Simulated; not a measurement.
Input (RPA@PBE/cc-pVTZ):

Input:
```yaml
crystal:
  periodic: [false, false, false]
  atoms:
    - {symbol: O, position_ang: [0.04506196, -0.76326742, -0.00033480]}
    - {symbol: C, position_ang: [0.02554004, 0.62401008, 0.00008452]}
    - {symbol: C, position_ang: [1.39881450, -1.38514142, -0.00460205]}
    - {symbol: C, position_ang: [-1.41891819, 1.12299125, 0.00459498]}
    - {symbol: H, position_ang: [0.56425370, 1.02806812, 0.88086636]}
    - {symbol: H, position_ang: [0.55890179, 1.02852619, -0.88373893]}
    - {symbol: H, position_ang: [1.91752030, -0.92164996, -0.88283989]}
    - {symbol: H, position_ang: [1.92283869, -0.92210516, 0.87071378]}
    - {symbol: H, position_ang: [-1.94842248, 0.75240963, -0.87706723]}
    - {symbol: H, position_ang: [-1.94306535, 0.75195111, 0.88926030]}
    - {symbol: H, position_ang: [-1.46514037, 2.21777999, 0.00501936]}
basis:
  gaussian:
    orbitals: cc-pVTZ
hamiltonian:
  xc: pbe
total_charge: -1
magnetization: {spin_polarized: false}
correlation: {method: rpa, electrons: outside_noble_gas}
```

End of the output:

```
WARN dft: RAYON_NUM_THREADS=4 ignored (pool sized by the plan → 4); use --threads N
Functional definition: PBE
integrals: 0.41 GiB planned
1240 factors; integrals over basis functions are off by at most 1.2e-3 eV
mean field: 1.23 GiB planned
mean field evaluation 1: about -5257.4053 eV, gradient 5.5e1 eV
mean field evaluation 2: about -5257.4030 eV, gradient 5.5e1 eV
mean field evaluation 4: about -5260.7569 eV, gradient 3.9e1 eV
mean field evaluation 8: about -5264.9447 eV, gradient 1.0e0 eV
mean field evaluation 16: about -5264.9457 eV, gradient 1.1e-4 eV
mean field -5264.94573936 eV, -193.4831872131 hartree, gradient 1.7e-6 eV, S^2 0.000000; 0 other end points of the search recorded, 0 dependent functions left out
4 core orbitals not correlated
reference -5236.47300387 eV, -192.4368334835 hartree; 13, 13 occupied and 201, 201 virtual orbitals, 1240 factors
Total energy: -5271.58939050 eV, -193.7273368892 hartree
```
